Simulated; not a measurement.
in.yaml

```yaml
crystal:
  periodic: [false, false, false]
  atoms:
    - {symbol: P, position_ang: [0.000000, 0.000000, 0.000000]}
    - {symbol: As, position_ang: [0.000000, 0.000000, 1.987800]}
basis:
  gaussian: {orbitals: cc-pVDZ}
hamiltonian: {pseudopotentials: {relativity: scalar}}
correlation: {method: fic_mrcisd_q_relaxed, electrons: outside_noble_gas, active_space: {window: {electrons: 10, orbitals: 7}}}
accuracy: high
```

```sh
$ dft run in.yaml --threads 1 --pin off --events-out ev --progress --plain --max-ram 2393MiB
```

The program prints:

```
838 factors; integrals over basis functions are off by at most 4.5e-9 eV
mean field evaluation 1: about -70614.1338 eV, gradient 5.8e0 eV
mean field evaluation 2: about -70614.3474 eV, gradient 6.4e0 eV
mean field evaluation 4: about -70614.5625 eV, gradient 1.8e0 eV
mean field evaluation 8: about -70614.5782 eV, gradient 2.7e-4 eV
mean field evaluation 16: about -70614.5782 eV, gradient 2.7e-8 eV
mean field -70614.57823405 eV, -2595.0378858211 hartree, gradient 2.7e-8 eV, S^2 0.000000; 0 other end points of the search recorded, 0 dependent functions left out; unrestricted orbitals would lower it
reference -70614.57823405 eV, -2595.0378858211 hartree; 24, 24 occupied and 21, 21 virtual orbitals, 838 factors
state -70616.37671601 eV, -2595.1039788139 hartree
contracted CI cycle   1: correlation -0.00000000 eV, -0.0000000000 hartree, residual 1.50e1 eV
contracted CI cycle   2: correlation -4.33476835 eV, -0.1592997986 hartree, residual 3.15e0 eV
contracted CI cycle   3: correlation -4.52153059 eV, -0.1661631845 hartree, residual 9.32e-1 eV
contracted CI cycle   4: correlation -4.53681721 eV, -0.1667249575 hartree, residual 3.89e-1 eV
contracted CI cycle   5: correlation -4.53978560 eV, -0.1668340436 hartree, residual 1.48e-1 eV
contracted CI cycle   6: correlation -4.54025618 eV, -0.1668513372 hartree, residual 5.98e-2 eV
contracted CI cycle   7: correlation -4.54032372 eV, -0.1668538192 hartree, residual 2.42e-2 eV
contracted CI cycle   8: correlation -4.54033644 eV, -0.1668542867 hartree, residual 7.74e-3 eV
contracted CI cycle   9: correlation -4.54033782 eV, -0.1668543373 hartree, residual 3.01e-3 eV
contracted CI cycle  10: correlation -4.54033801 eV, -0.1668543442 hartree, residual 1.26e-3 eV
contracted CI cycle  11: correlation -4.54033804 eV, -0.1668543454 hartree, residual 5.52e-4 eV
contracted CI cycle  12: correlation -4.54033805 eV, -0.1668543457 hartree, residual 2.06e-4 eV
contracted CI cycle  13: correlation -4.54033805 eV, -0.1668543457 hartree, residual 8.11e-5 eV
contracted CI cycle  14: correlation -4.54033805 eV, -0.1668543457 hartree, residual 3.35e-5 eV
contracted CI cycle  15: correlation -4.54033805 eV, -0.1668543457 hartree, residual 1.41e-5 eV
contracted CI cycle  16: correlation -4.54033805 eV, -0.1668543457 hartree, residual 4.99e-6 eV
contracted CI cycle  17: correlation -4.54033805 eV, -0.1668543457 hartree, residual 1.57e-6 eV
state -70616.37671601 eV, -2595.1039788139 hartree; corrected -70621.37385597 eV, -2595.2876203203 hartree
Total energy: -70621.37385597 eV, -2595.2876203203 hartree
Relativity: scalar
```

Ran on 1 thread of AMD EPYC 7B13, shared host: 2.9 s wall, 0.15 GiB peak host memory.
